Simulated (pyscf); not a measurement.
## Routes from `[CH3][CH2][SiH2]` [doublet] + `[ClH]`

Candidate steps break at most two bonds and form at most two. Each was searched with GFN2-xTB (tblite) first. Optimised with ωB97X-D3(BJ)/def2-SVP in PySCF. Energies: ωB97M-D3(BJ)/def2-TZVP, kcal/mol, from the separated reactants, doublet surface; ΔG‡ with ideal gas, 1 atm, RRHO with modes under 100 cm⁻¹ raised to 100, one conformer, R ln 2 for chiral ones without a mode under 150 cm⁻¹.

| products | type | ΔE‡ | ΔE | ΔG‡ 298 K | ΔG‡ 900 K | ν‡ (cm⁻¹) |
|---|---|---|---|---|---|---|
| H₃C–CH₂–SiH₂–Cl + H• | chlorine-atom transfer | 6.1 | -9.0 | 15.3 | 36.2 | 414i |
| H₃C–CH₃ + •H₂Si–Cl | concerted two-bond exchange | 30.2 | -25.6 | 39.8 | 61.0 | 1053i |

Plain bond fissions and candidates not yet searched are not listed, and one of them may be faster. Each barrier is that of the saddle found; lower ones may exist.
